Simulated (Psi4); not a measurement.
**SiH3F (SMILES F[SiH3]): DSD-PBEP86/def2-TZVPP (density fitting for correlation)**

Aim: the vertical singlet–triplet gap of SiH3F at DSD-PBEP86/def2-TZVPP (density fitting for correlation), from 2 runs. The job is set up through a Python script.

The calculation is run with Psi4 1.11.

1 further run of the same task is left out (set aside as unsound or not needed).

### 1 The system as given

SiH3F has 5 atoms, charge 0, and is taken as a singlet. SMILES: `F[SiH3]`. Geometry: relaxed at PBE0-D4/def2-TZVP.

Bond lengths: F1–Si2 1.600 Å, Si2–H3 1.482 Å, Si2–H4 1.482 Å, Si2–H5 1.482 Å. Angles: F1–Si2–H3 108.3°, F1–Si2–H4 108.3°, F1–Si2–H5 108.3°, H3–Si2–H4 110.6°, H3–Si2–H5 110.6°, H4–Si2–H5 110.6°.

### 2 The energy at DSD-PBEP86/def2-TZVPP (density fitting for correlation)

run.py

```python
import psi4

psi4.set_memory(1600000000)
psi4.set_num_threads(1)
psi4.core.set_output_file('output.dat', False)

geom = psi4.geometry("""
0 1
F     -2.40864492     0.30764741     1.62138501
Si     0.08182514    -0.03647171    -0.05801459
H     -0.69504127    -0.36396125    -2.72819761
H      1.45244350    -2.30149745     0.85340032
H      1.66390385     2.25519916     0.23319220
units au
symmetry c1
""")

options = {'puream': True, 'e_convergence': 1e-09, 'd_convergence': 1e-08, 'scf_type': 'pk', 'dft_radial_points': 99, 'dft_spherical_points': 590, 'num_frozen_docc': 6}
psi4.set_options(options)

e_tot, wfn = psi4.energy('dsd-pbep86/def2-TZVPP', molecule=geom, return_wfn=True)
print(f'dsd-pbep86/def2-TZVPP energy: {e_tot:.10f} Eh')
```

Run with:

```bash
$ python run.py
```

output.dat:

```text
=> Loading Basis Set <=

    Name: DEF2-TZVPP
    Role: ORBITAL
    Keyword: BASIS

         ---------------------------------------------------------
                                   SCF
                              RKS Reference
                        1 Threads,   1525 MiB Core
         ---------------------------------------------------------

  ==> Geometry <==

    Molecular point group: c1
    Full point group: C1

    Geometry (in Bohr), charge = 0, multiplicity = 1:

       Center              X                  Y                   Z               Mass
    ------------   -----------------  -----------------  -----------------  -----------------
         F           -1.588006534214     0.219425834306     1.070847740354    18.998403162730
         SI           0.902463525786    -0.124693285694    -0.608551859646    27.976926534650
         H            0.125597115786    -0.452182825694    -3.278734879646     1.007825032230
         H            2.273081885786    -2.389719025694     0.302863050354     1.007825032230
         H            2.484542235786     2.166977584306    -0.317345069646     1.007825032230

  Running in c1 symmetry.

  Rotational constants: A =      2.81841  B =      0.47522  C =      0.47522 [cm^-1]
  Rotational constants: A =  84493.72033  B =  14246.69772  C =  14246.59317 [MHz]
  Nuclear repulsion =   63.042807294126760

  Charge       = 0
  Multiplicity = 1
  Electrons    = 26
  Nalpha       = 13
  Nbeta        = 13

  ==> Algorithm <==

  SCF Algorithm Type is PK.
  DIIS enabled.
  MOM disabled.
  Fractional occupation disabled.
  Guess Type is SAD.
  Energy threshold   = 1.00e-09
  Density threshold  = 1.00e-08
  Integral threshold = 1.00e-12

  ==> Primary Basis <==

  Basis Set: DEF2-TZVPP
    Blend: DEF2-TZVPP
    Number of shells: 43
    Number of basis functions: 115
    Number of Cartesian functions: 129
    Spherical Harmonics?: true
    Max angular momentum: 3

  ==> DFT Potential <==

   => LibXC <=

    Version 7.1.2

   => Composite Functional: DSD-PBEP86 <=

    DSD-PBEP86 SCS Double Hybrid XC Functional (not dispersion corrected)

    Deriv               =              1
    GGA                 =           TRUE
    Meta                =          FALSE

    Exchange Hybrid     =           TRUE
    MP2 Hybrid          =           TRUE

   => Exchange Functionals <=

    0.2800     XC_GGA_X_PBE

   => Exact (HF) Exchange <=

    0.7200               HF

   => Correlation Functionals <=

    0.4400     XC_GGA_C_P86

   => MP2 Correlation <=

    MP2 SCS Hybrid      =           TRUE
    MP2 OS Alpha        =       0.510000
    MP2 SS Alpha        =       0.360000

   => LibXC Density Thresholds  <==

    XC_GGA_C_P86:  1.00E-15
    XC_GGA_X_PBE:  1.00E-15

   => Molecular Quadrature <=

    Radial Scheme          =       TREUTLER
    Pruning Scheme         =           NONE
    Nuclear Scheme         =       TREUTLER

    Blocking Scheme        =         OCTREE
    BS radius alpha        =              1
    Pruning alpha          =              1
    Radial Points          =             99
    Spherical Points       =            590
    Total Points           =         280845
    Total Blocks           =           2086
    Max Points             =            256
    Max Functions          =            115
    Weights Tolerance      =       1.00E-15

  ==> Integral Setup <==

  Using in-core PK algorithm.
   Calculation information:
      Number of atoms:                   5
      Number of AO shells:              43
      Number of primitives:             71
      Number of atomic orbitals:       129
      Number of basis functions:       115

      Integral cutoff                 1.00e-12
      Number of threads:                 1

  Performing in-core PK
  Using 44495570 doubles for integral storage.
  We computed 432916 shell quartets total.
  Whereas there are 447931 unique shell quartets.

  ==> DiskJK: Disk-Based J/K Matrices <==

    J tasked:                  Yes
    K tasked:                  Yes
    wK tasked:                  No
    Memory [MiB]:             1029
    Schwarz Cutoff:          1E-12

  Cached 14.3% of DFT collocation blocks in 0.106 [GiB].

  Minimum eigenvalue in the overlap matrix is 4.3567952213E-03.
  Reciprocal condition number of the overlap matrix is 8.7405284117E-04.
    Using symmetric orthogonalization.

  ==> Pre-Iterations <==

  SCF Guess: Superposition of Atomic Densities via on-the-fly atomic UHF (no occupation information).

   -------------------------
    Irrep   Nso     Nmo
   -------------------------
     A        115     115
   -------------------------
    Total     115     115
   -------------------------

  ==> Iterations <==

                        Total Energy        Delta E     RMS |[F,P]|

   @RKS iter SAD:  -390.03327501786413   -3.90033e+02   0.00000e+00
   @RKS iter   1:  -390.59122673750079   -5.57952e-01   3.05623e-03 ADIIS/DIIS
   @RKS iter   2:  -390.60741192090217   -1.61852e-02   2.58026e-03 ADIIS/DIIS
   @RKS iter   3:  -390.63064354599777   -2.32316e-02   2.45054e-04 ADIIS/DIIS
   @RKS iter   4:  -390.63094642870311   -3.02883e-04   4.91404e-05 DIIS
   @RKS iter   5:  -390.63097648514719   -3.00564e-05   5.77032e-06 DIIS
   @RKS iter   6:  -390.63097698520170   -5.00055e-07   1.11372e-06 DIIS
   @RKS iter   7:  -390.63097700293525   -1.77336e-08   1.99362e-07 DIIS
   @RKS iter   8:  -390.63097700337994   -4.44686e-10   3.85717e-08 DIIS
   @RKS iter   9:  -390.63097700339625   -1.63141e-11   7.80503e-09 DIIS
  Energy and wave function converged.

  ==> Post-Iterations <==

   Electrons on quadrature grid:
      Ntotal   =   25.9999997887 ; deviation = -2.113e-07

    Orbital Energies [Eh]
    ---------------------

    Doubly Occupied:

       1A    -67.879692     2A    -25.722777     3A     -5.866439
       4A     -4.058441     5A     -4.056723     6A     -4.056723
       7A     -1.452381     8A     -0.706807     9A     -0.595950
      10A     -0.595949    11A     -0.581306    12A     -0.445203
      13A     -0.445186

    Virtual:

      14A      0.063349    15A      0.121911    16A      0.121922
      17A      0.134775    18A      0.226413    19A      0.226415
      20A      0.270129    21A      0.314049    22A      0.314055
      23A      0.329931    24A      0.371658    25A      0.371663
      26A      0.474400    27A      0.537672    28A      0.641281
      29A      0.641300    30A      0.732071    31A      0.758480
      32A      0.764789    33A      0.764791    34A      0.867339
      35A      0.867355    36A      0.972451    37A      0.982304
      38A      0.982310    39A      1.061391    40A      1.061399
      41A      1.076877    42A      1.099583    43A      1.178138
      44A      1.178159    45A      1.348631    46A      1.348641
      47A      1.361778    48A      1.436036    49A      1.436062
      50A      1.496019    51A      1.510124    52A      1.510144
      53A      1.520147    54A      1.560398    55A      1.755536
      56A      1.755566    57A      1.766950    58A      2.275299
      59A      2.275303    60A      2.599571    61A      2.599582
      62A      2.781419    63A      2.817032    64A      2.914034
      65A      2.914057    66A      3.318688    67A      3.371098
      68A      3.371108    69A      3.490519    70A      3.490529
      71A      3.507150    72A      3.588232    73A      3.588235
      74A      3.664758    75A      3.664785    76A      3.739273
      77A      3.822431    78A      3.822484    79A      3.838898
      80A      3.863962    81A      3.975575    82A      3.999644
      83A      3.999723    84A      4.129222    85A      4.129627
      86A      4.129669    87A      4.176849    88A      4.268136
      89A      4.268150    90A      4.268163    91A      4.636430
      92A      4.737509    93A      4.737625    94A      4.870416
      95A      4.870435    96A      5.491416    97A      5.491517
      98A      5.635771    99A      6.725898   100A      7.070847
     101A      7.070940   102A      7.202521   103A      7.202790
     104A      7.231929   105A      7.231932   106A      7.299552
     107A      7.299553   108A      7.631585   109A      8.726087
     110A      8.726089   111A      9.007198   112A      9.007203
     113A      9.303483   114A     12.495690   115A     58.083713

    Final Occupation by Irrep:
              A
    DOCC [    13 ]
    NA   [    13 ]
    NB   [    13 ]

  @RKS Final Energy:  -390.63097700339625

   => Energetics <=

    Nuclear Repulsion Energy =             63.0428072941267601
    One-Electron Energy =                -667.8492437164175044
    Two-Electron Energy =                 223.4165824461774150
    DFT Exchange-Correlation Energy =      -9.2411230272829421
    Empirical Dispersion Energy =           0.0000000000000000
    VV10 Nonlocal Energy =                  0.0000000000000000
    Total Energy =                       -390.6309770033962536

Computation Completed

Properties will be evaluated at   0.000000,   0.000000,   0.000000 [a0]

Properties computed using the SCF density matrix

 Multipole Moments:

 ------------------------------------------------------------------------------------
     Multipole            Electronic (a.u.)      Nuclear  (a.u.)        Total (a.u.)
 ------------------------------------------------------------------------------------

 L = 1.  Multiply by 2.5417464519 to convert [e a0] to [Debye]
 Dipole X            :         -2.7747896            3.2256518            0.4508622
 Dipole Y            :          0.3835585           -0.4457978           -0.0622393
 Dipole Z            :          1.8713877           -2.1753133           -0.3039255
 Magnitude           :                                                    0.5472853

 ------------------------------------------------------------------------------------

	total time  =         10 seconds =       0.17 minutes

   => Loading Basis Set <=

    Name: (DEF2-TZVPP AUX)
    Role: RIFIT
    Keyword: DF_BASIS_MP2

	 --------------------------------------------------------
	                          DF-MP2
	      2nd-Order Density-Fitted Moller-Plesset Theory
	              RMP2 Wavefunction,   1 Threads

	 --------------------------------------------------------

   => Auxiliary Basis Set <=

  Basis Set: (DEF2-TZVPP AUX)
    Blend: DEF2-TZVPP-RI
    Number of shells: 85
    Number of basis functions: 289
    Number of Cartesian functions: 357
    Spherical Harmonics?: true
    Max angular momentum: 4

	 --------------------------------------------------------
	                 NBF =   115, NAUX =   289
	 --------------------------------------------------------
	   CLASS    FOCC     OCC    AOCC    AVIR     VIR    FVIR
	   PAIRS       6      13       7     102     102       0
	 --------------------------------------------------------

	-----------------------------------------------------------
	 ==================> DF-MP2 Energies <====================
	-----------------------------------------------------------
	 Reference Energy          =    -390.6309770033962536 [Eh]
	 Singles Energy            =      -0.0000000000000000 [Eh]
	 Same-Spin Energy          =      -0.0925254960644154 [Eh]
	 Opposite-Spin Energy      =      -0.3298397498538989 [Eh]
	 Correlation Energy        =      -0.4223652459183143 [Eh]
	 Total Energy              =    -391.0533422493145963 [Eh]
	-----------------------------------------------------------
	 ================> DF-SCS-MP2 Energies <==================
	-----------------------------------------------------------
	 SCS Same-Spin Scale       =       0.3600000000000000 [-]
	 SCS Opposite-Spin Scale   =       0.5100000000000000 [-]
	 SCS Same-Spin Energy      =      -0.0333091785831895 [Eh]
	 SCS Opposite-Spin Energy  =      -0.1682182724254884 [Eh]
	 SCS Correlation Energy    =      -0.4266495318461504 [Eh]
	 SCS Total Energy          =    -391.0576265352423775 [Eh]
	-----------------------------------------------------------

    DSD-PBEP86 Energy Summary
    -------------------------
    DFT Reference Energy                  =  -390.6309770033962536
    Scaled MP2 Correlation                =    -0.2015274510086780
    @Final double-hybrid DFT total energy =  -390.8325044544049547

	total time  =          0 seconds =       0.00 minutes
```

On the terminal:

```text
dsd-pbep86/def2-TZVPP energy: -390.8325044544 Eh
```

Wall time 11 s (1 thread of Intel Xeon 6975P-C (Granite Rapids), shared host); peak memory 0.67 GiB.

(Continued in part 2 of 2.)
